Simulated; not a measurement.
The inner images of a band of C$_{2}$H$_{4}$O$_{3}$S (10 atoms, charge 0, multiplicity 1) are given out of order.

All numbers below come from RKS PBE-D4/def2-SVP.

Initial state:

```xyz
10
Properties=species:S:1:pos:R:3
O 0.083 -1.164 2.469
C 0.068 -0.673 1.364
O 1.110 0.072 0.859
S -1.294 -0.804 0.232
C -0.605 0.087 -1.276
O -0.346 1.430 -1.105
H 1.792 0.072 1.566
H -1.417 -0.036 -2.021
H 0.277 -0.513 -1.594
H 0.415 1.477 -0.490
```

Final state:

```xyz
10
Properties=species:S:1:pos:R:3
O 1.254 0.387 0.630
C 0.415 -0.388 1.075
O 0.520 -0.990 2.275
S -1.091 -0.855 0.264
C -0.714 0.081 -1.338
O -0.513 1.429 -1.178
H 1.352 -0.648 2.672
H -1.617 -0.099 -1.955
H 0.152 -0.464 -1.777
H 0.326 1.496 -0.665
```

Problem. Put them in order from the first end to the last, with their energies above the first end.
A.
```xyz
10
Properties=species:S:1:pos:R:3
O 0.558 -1.751 1.718
C 0.146 -0.707 1.272
O 0.819 0.476 1.402
S -1.407 -0.474 0.377
C -0.648 0.076 -1.253
O -0.175 1.370 -1.319
H 1.629 0.254 1.919
H -1.497 -0.034 -1.958
H 0.107 -0.709 -1.489
H 0.551 1.447 -0.667
```
B.
```xyz
10
Properties=species:S:1:pos:R:3
O 1.425 -0.730 0.453
C 0.422 -0.507 1.105
O 0.409 -0.353 2.445
S -1.238 -0.310 0.459
C -0.720 0.074 -1.291
O -0.458 1.420 -1.504
H 1.341 -0.481 2.731
H -1.583 -0.216 -1.922
H 0.145 -0.598 -1.484
H 0.340 1.648 -0.988
```
C.
```xyz
10
Properties=species:S:1:pos:R:3
O 0.933 -1.561 0.876
C 0.259 -0.601 1.176
O 0.632 0.339 2.074
S -1.356 -0.177 0.462
C -0.692 0.035 -1.272
O -0.199 1.310 -1.512
H 1.502 0.036 2.424
H -1.558 -0.127 -1.942
H 0.046 -0.787 -1.413
H 0.517 1.483 -0.870
```
D.
```xyz
10
Properties=species:S:1:pos:R:3
O 0.305 -1.534 2.192
C 0.098 -0.706 1.337
O 0.959 0.336 1.087
S -1.356 -0.644 0.305
C -0.626 0.087 -1.271
O -0.226 1.403 -1.230
H 1.703 0.211 1.719
H -1.468 -0.016 -1.984
H 0.174 -0.633 -1.557
H 0.519 1.445 -0.595
```
E.
```xyz
10
Properties=species:S:1:pos:R:3
O 1.197 -1.240 0.591
C 0.347 -0.561 1.130
O 0.507 0.051 2.323
S -1.288 -0.188 0.468
C -0.708 0.052 -1.288
O -0.313 1.359 -1.542
H 1.407 -0.205 2.629
H -1.577 -0.174 -1.934
H 0.087 -0.715 -1.437
H 0.424 1.569 -0.936
```
F.
```xyz
10
Properties=species:S:1:pos:R:3
O 0.783 -1.738 1.199
C 0.212 -0.673 1.208
O 0.714 0.452 1.779
S -1.401 -0.322 0.430
C -0.674 0.054 -1.254
O -0.190 1.344 -1.406
H 1.569 0.182 2.190
H -1.525 -0.080 -1.950
H 0.075 -0.749 -1.445
H 0.519 1.480 -0.748
```
G.
```xyz
10
Properties=species:S:1:pos:R:3
O 1.434 -0.092 0.474
C 0.435 -0.439 1.083
O 0.417 -0.741 2.398
S -1.198 -0.587 0.388
C -0.724 0.076 -1.299
O -0.529 1.444 -1.339
H 1.342 -0.626 2.709
H -1.583 -0.191 -1.944
H 0.174 -0.511 -1.590
H 0.315 1.615 -0.876
```

Solution. D (+2.2 kcal/mol), A (+7.1 kcal/mol), F (+9.9 kcal/mol), C (+8.0 kcal/mol), E (+4.1 kcal/mol), B (+0.6 kcal/mol), G (-2.0 kcal/mol).

The run took 2.7 min on 2 threads of Arm Neoverse V1, on a shared host, peak memory 0.14 GiB.
